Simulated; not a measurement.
**How the Voigt–Reuss–Hill bulk modulus of zinc-blende AlSb moves with the method**

No measured value is used here.

```json
[
 {"level (code)": "LC-ωPBE", "value (GPa)": "68.7", "cell (Å³/atom)": "28.18"},
 {"level (code)": "r²SCAN0", "value (GPa)": "60.3", "cell (Å³/atom)": "28.98"},
 {"level (code)": "r²SCANh", "value (GPa)": "57.6", "cell (Å³/atom)": "29.27"}
]
```

Each level is taken at its own relaxed cell. Cutoffs differ between the levels. The program's density-functional and Hartree–Fock values are scalar-relativistic unless marked +SOC, with PAW data made under PBE.

The program is a first-principles code.
